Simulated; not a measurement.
**Other spins and charges of HAsB, quartet at one geometry**

Geometry (PBE0/def2-TZVP stationary point for this spin, not checked as a minimum):

```
atom   x (Å)    y (Å)    z (Å)
   B  0.0000   0.0700   1.7350
  As  0.0000  -0.0300  -0.2427
   H  0.0000   1.4816  -0.5709
```

Basis cc-pVDZ. Correlated methods freeze the noble-gas cores and the filled d shells of p-block atoms. R marks a restricted (for open shells ROHF) determinant, U an unrestricted one. Active spaces: valence = (9e, 9o) chosen from the atoms' valence shells. No spin–orbit coupling is included, and no scalar relativity.

Gaps are energies of the second state less the first, at fixed atoms, for a selection of the levels run; each method lands on the state that its own search finds for that charge and spin.

Unrestricted rows (U, and Kohn–Sham where it breaks symmetry) aren't spin-pure: their determinants' ⟨S²⟩ exceeds S(S+1) by up to 0.53, so they mix in states of higher spin. For open shells CISD is restricted-active-space CI with the open shells as a complete middle space. A value is left out where its run failed or describes another state than the reference as far as symmetry and spin tell, or, spin-broken singlets apart, can't be checked.

Doublet less quartet: -1.469 eV at UCCSDTQ.

```json
{"level": "UHF", "gap (eV)": "-0.594", "error (meV)": "875", "⟨S²⟩ where 0.1 over S(S+1) (first / second)": "– / 1.28"}
{"level": "UMP2", "gap (eV)": "-0.953", "error (meV)": "516", "⟨S²⟩ where 0.1 over S(S+1) (first / second)": "– / 1.28"}
{"level": "CISD", "gap (eV)": "-1.110", "error (meV)": "359", "⟨S²⟩ where 0.1 over S(S+1) (first / second)": "– / –"}
{"level": "UCCSD", "gap (eV)": "-1.288", "error (meV)": "181", "⟨S²⟩ where 0.1 over S(S+1) (first / second)": "– / 1.28"}
{"level": "UCCSD(T)", "gap (eV)": "-1.407", "error (meV)": "62", "⟨S²⟩ where 0.1 over S(S+1) (first / second)": "– / 1.28"}
{"level": "BCCD(T)", "gap (eV)": "-1.444", "error (meV)": "25", "⟨S²⟩ where 0.1 over S(S+1) (first / second)": "– / –"}
{"level": "UCCSDT", "gap (eV)": "-1.459", "error (meV)": "10", "⟨S²⟩ where 0.1 over S(S+1) (first / second)": "– / 1.28"}
{"level": "UCCSDT(Q)", "gap (eV)": "-1.481", "error (meV)": "-12", "⟨S²⟩ where 0.1 over S(S+1) (first / second)": "– / 1.28"}
{"level": "CASSCF (valence space)", "gap (eV)": "-1.482", "error (meV)": "-13", "⟨S²⟩ where 0.1 over S(S+1) (first / second)": "– / –"}
{"level": "NEVPT2 (valence space)", "gap (eV)": "-1.500", "error (meV)": "-31", "⟨S²⟩ where 0.1 over S(S+1) (first / second)": "– / –"}
{"level": "MRCISD (valence space)", "gap (eV)": "-1.481", "error (meV)": "-12", "⟨S²⟩ where 0.1 over S(S+1) (first / second)": "– / –"}
{"level": "MRCISD+Q (valence space)", "gap (eV)": "-1.480", "error (meV)": "-11", "⟨S²⟩ where 0.1 over S(S+1) (first / second)": "– / –"}
{"level": "PBE", "gap (eV)": "-1.488", "error (meV)": "-19", "⟨S²⟩ where 0.1 over S(S+1) (first / second)": "– / –"}
{"level": "r2SCAN", "gap (eV)": "-1.290", "error (meV)": "179", "⟨S²⟩ where 0.1 over S(S+1) (first / second)": "– / –"}
{"level": "B97M-V", "gap (eV)": "-1.375", "error (meV)": "94", "⟨S²⟩ where 0.1 over S(S+1) (first / second)": "– / –"}
{"level": "PBE0", "gap (eV)": "-1.297", "error (meV)": "172", "⟨S²⟩ where 0.1 over S(S+1) (first / second)": "– / –"}
{"level": "B3LYP", "gap (eV)": "-1.467", "error (meV)": "2", "⟨S²⟩ where 0.1 over S(S+1) (first / second)": "– / –"}
{"level": "wB97M-V", "gap (eV)": "-1.407", "error (meV)": "62", "⟨S²⟩ where 0.1 over S(S+1) (first / second)": "– / –"}
{"level": "B2PLYP", "gap (eV)": "-1.454", "error (meV)": "15", "⟨S²⟩ where 0.1 over S(S+1) (first / second)": "– / –"}
{"level": "RPA-PBE", "gap (eV)": "-1.541", "error (meV)": "-72", "⟨S²⟩ where 0.1 over S(S+1) (first / second)": "– / –"}
```

Removing an electron, to the triplet: 7.167 eV at UCCSDTQ.

```json
{"level": "UHF", "gap (eV)": "7.178", "error (meV)": "11"}
{"level": "UMP2", "gap (eV)": "7.258", "error (meV)": "91"}
{"level": "CISD", "gap (eV)": "7.225", "error (meV)": "58"}
{"level": "UCCSD", "gap (eV)": "7.212", "error (meV)": "45"}
{"level": "UCCSD(T)", "gap (eV)": "7.179", "error (meV)": "12"}
{"level": "BCCD(T)", "gap (eV)": "7.181", "error (meV)": "14"}
{"level": "UCCSDT", "gap (eV)": "7.169", "error (meV)": "2"}
{"level": "UCCSDT(Q)", "gap (eV)": "7.166", "error (meV)": "-1"}
{"level": "CASSCF (valence space)", "gap (eV)": "6.507", "error (meV)": "-660"}
{"level": "NEVPT2 (valence space)", "gap (eV)": "6.993", "error (meV)": "-174"}
{"level": "MRCISD (valence space)", "gap (eV)": "7.090", "error (meV)": "-77"}
{"level": "MRCISD+Q (valence space)", "gap (eV)": "7.155", "error (meV)": "-12"}
{"level": "PBE", "gap (eV)": "7.340", "error (meV)": "173"}
{"level": "r2SCAN", "gap (eV)": "7.523", "error (meV)": "356"}
{"level": "PBE0", "gap (eV)": "7.469", "error (meV)": "302"}
{"level": "B3LYP", "gap (eV)": "7.355", "error (meV)": "188"}
{"level": "wB97M-V", "gap (eV)": "7.257", "error (meV)": "90"}
{"level": "B2PLYP", "gap (eV)": "7.240", "error (meV)": "73"}
{"level": "RPA-PBE", "gap (eV)": "7.231", "error (meV)": "64"}
```

Removing an electron, to the quintet: 10.459 eV at UCCSDTQ.

```csv
level,gap (eV),error (meV)
UHF,9.456,-1003
UMP2,10.300,-159
CISD,10.285,-174
UCCSD,10.411,-48
UCCSD(T),10.454,-5
BCCD(T),10.460,1
UCCSDT,10.455,-4
UCCSDT(Q),10.459,0
CASSCF (valence space),9.600,-859
NEVPT2 (valence space),10.297,-162
MRCISD (valence space),10.379,-80
MRCISD+Q (valence space),10.461,2
PBE,10.779,320
r2SCAN,10.725,266
PBE0,10.748,289
B3LYP,10.908,449
wB97M-V,10.757,298
B2PLYP,10.682,223
RPA-PBE,10.689,230
```

Question: PBE gives 4.412 eV for sextet less quartet. Estimate what UCCSDTQ gives in cc-pVDZ.

Answer: UCCSDTQ in cc-pVDZ gives 4.194 eV, so against it PBE is off by 0.218 eV, of which a good part can be the reference's own basis and frozen-core error.

| level | gap (eV) | error (meV) |
| --- | --- | --- |
| CISD | 4.029 | -165 |
| UCCSDT | 4.191 | -3 |
| UCCSDT(Q) | 4.195 | 1 |
| NEVPT2 (valence space) | 4.190 | -4 |
| MRCISD (valence space) | 4.166 | -28 |
| r2SCAN | 4.200 | 6 |
| PBE0 | 4.313 | 119 |
| wB97M-V | 4.561 | 367 |
| B2PLYP | 4.538 | 344 |
| RPA-PBE | 4.386 | 192 |

In so small a basis the reference is far from its limit while semilocal and hybrid functionals are nearer theirs (RPA and double hybrids share part of the reference's basis error), so the functionals' errors here hold much of the reference's basis and frozen-core error, which can add to them or hide them.

Full CI isn't at hand for all of this; UCCSDTQ serves as the reference, and is uncertain by the last step of the cluster series or more. The frozen core follows each run's orbitals, which can shift R against U totals by a few meV for light atoms and by up to 0.1 eV past Ca.

Run times: 97 timed runs behind this (inputs of 3 atoms) needed 0.52 s to 1.7 min of wall time each (median 2.9 s), on 1 to 2 threads of AMD EPYC 7R13, plus one NVIDIA H100 GPU for 10 of the runs. For example: PBE0/cc-pVDZ (5 runs), 1.2 to 1.9 s each on one thread; PBE/cc-pVDZ (5 runs), 0.82 to 3 s each on one thread; CCSD(T)/cc-pVDZ (10 runs), 1.7 to 18 s each on one thread; r2SCAN/cc-pVDZ (5 runs), 1.8 to 5 s each on one thread; B97M-V/cc-pVDZ (2 runs), 4.8 to 7.5 s each on one thread; CCSDTQ/cc-pVDZ (10 runs), 28 s to 1.7 min each on one NVIDIA H100 GPU, with 2 threads. Launch command of the longest: `dft run in.yaml --threads 2 --pin off --events-out ev --progress --plain --max-ram 16896MiB --backend cuda --devices 0, --max-vram 18GiB`. This isn't a like-for-like benchmark. The hosts and some GPUs were shared with other jobs. The program was a development build.
